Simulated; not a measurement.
## Lattice constants (Å)

A. Zn (hcp, P6₃/mmc)
B. Cd (hcp, P6₃/mmc)

Plane-wave PAW calculations with the program, its default PAW set. Each column's cells are at rest at that level. Cells are local rest points, mostly with their start's symmetry. Distinct lengths of the conventional cell; for sheets those of the run's cell.

```csv
cell,PBE,r2SCAN (own geometry)
A,"2.647, 5.023",?
B,"3.029, 5.761","2.967, 5.776"
```

Task: What belongs in the gaps?

Result: 
- A, r2SCAN (own geometry): 2.610, 4.895
